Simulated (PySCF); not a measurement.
Lewis adducts of In(CH3)3. Isolated molecules, 0 K electronic values unless said otherwise. One relaxed conformer stands for each flexible species; it need not be the lowest. Strings in code marks are SMILES.

The four lowest singlet excitations (Tamm–Dancoff). These are PBE-D3(BJ)/def2-TZVP // B3LYP-D3(BJ)/def2-SVP in PySCF values and carry that method's errors. Excitations are Tamm–Dancoff values on a coarser integration grid. The basis has no diffuse functions, so Rydberg states are missing or too high.

```json
[
 {"state": "S1", "energy (eV)": "4.36", "wavelength (nm)": "284", "oscillator strength": "0.006"},
 {"state": "S2", "energy (eV)": "4.36", "wavelength (nm)": "284", "oscillator strength": "0.006"},
 {"state": "S3", "energy (eV)": "5.42", "wavelength (nm)": "229", "oscillator strength": "0.071"},
 {"state": "S4", "energy (eV)": "5.42", "wavelength (nm)": "229", "oscillator strength": "0.071"}
]
```

### Question
Say which member gives these states.
A. [In(CH3)3(NH3)]
B. `CN(C)C`
C. [In(CH3)3(CO)]
D. [In(CH3)3(CH3CN)]

### Answer
A, [In(CH3)3(NH3)]
